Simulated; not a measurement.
A nudged elastic band was laid between two geometries of BClH2 + H4Si (9 atoms, charge 0, multiplicity 1).

The calculation used RKS B3LYP-D4/def2-SVP.

```json
{
  "movable images": "7",
  "climbing image": "yes",
  "spring": "5.0 eV/Å²",
  "optimiser": "quadratic models (default)",
  "start path": "through a guess of the saddle point",
  "force threshold": "0.05 eV/Å",
  "iteration limit": "60",
  "end points": "relaxed"
}
```

First end point:

```xyz
9
Properties=species:S:1:pos:R:3
B -0.028 0.605 0.097
Cl 0.074 1.823 1.349
H 0.995 0.140 -0.326
H -1.112 0.301 -0.316
Si 0.114 -2.821 1.071
H -0.664 -2.919 -0.196
H 1.569 -2.951 0.780
H -0.313 -3.895 2.011
H -0.142 -1.492 1.701
```

Last end point:

```xyz
9
Properties=species:S:1:pos:R:3
B -0.082 -0.483 -0.121
Cl 0.387 0.597 2.061
H 0.800 0.127 -0.674
H -1.206 -0.057 -0.219
Si 0.195 -2.397 0.462
H -0.303 -3.339 -0.593
H 1.617 -2.756 0.754
H -0.587 -2.698 1.711
H -0.327 -0.202 2.792
```

(1) Which bonds break or form, and what moves?

(2) What energy profile does the band end with?

(3) What is the geometry of the highest image?

(4) What are the harmonic wavenumbers there?

Answers

(1) Bonds broken: B1–Cl2, Si5–H9. Bonds formed: B1–Si5, Cl2–H9. BClH2 + H4Si becomes BH5Si + ClH.

(2) It converged. The highest image is number 5 of 0 to 8, 1.50 eV above the first end and 0.41 eV above the last; the last end lies 1.09 eV above the first. A vibrational analysis at the climbing image gives one clearly imaginary mode, 538i cm⁻¹: a first-order saddle point. The orbitals stay closed-shell, which can raise the energy where a bond breaks towards radicals; this wasn't checked here.

| image | path coordinate (Å) | energy (eV) | B1–Cl2 (Å) | Si5–H9 (Å) | B1–Si5 (Å) |
| --- | --- | --- | --- | --- | --- |
| 0 | 0.00 | 0.00 | 1.75 | 1.49 | 3.56 |
| 1 | 0.67 | 0.00 | 1.75 | 1.49 | 3.54 |
| 2 | 1.33 | 0.03 | 1.76 | 1.49 | 3.26 |
| 3 | 2.00 | 0.12 | 1.79 | 1.51 | 2.82 |
| 4 | 2.66 | 0.59 | 1.90 | 1.60 | 2.37 |
| 5 | 3.33 | 1.50 | 2.26 | 2.05 | 2.09 |
| 6 | 3.93 | 1.35 | 2.62 | 2.45 | 2.03 |
| 7 | 4.54 | 1.15 | 2.49 | 2.83 | 2.02 |
| 8 | 5.14 | 1.09 | 2.48 | 3.24 | 2.02 |

(3) 
```xyz
9
Properties=species:S:1:pos:R:3
B -0.163 -0.365 0.198
Cl 0.317 0.817 2.065
H 0.684 0.024 -0.559
H -1.332 -0.130 0.056
Si 0.141 -2.372 0.682
H -0.216 -2.954 -0.648
H 1.545 -2.742 1.024
H -0.769 -2.926 1.725
H 0.287 -0.559 1.628
```

(4) 538i, 130, 206, 287, 419, 480, 592, 644, 714, 792, 884, 931, 953, 1049, 1125, 1722, 2204, 2226, 2229, 2583, 2707 cm⁻¹.

The run took 9.3 min on 1 thread of Arm Neoverse V2 (shared host), peak memory 0.15 GiB.
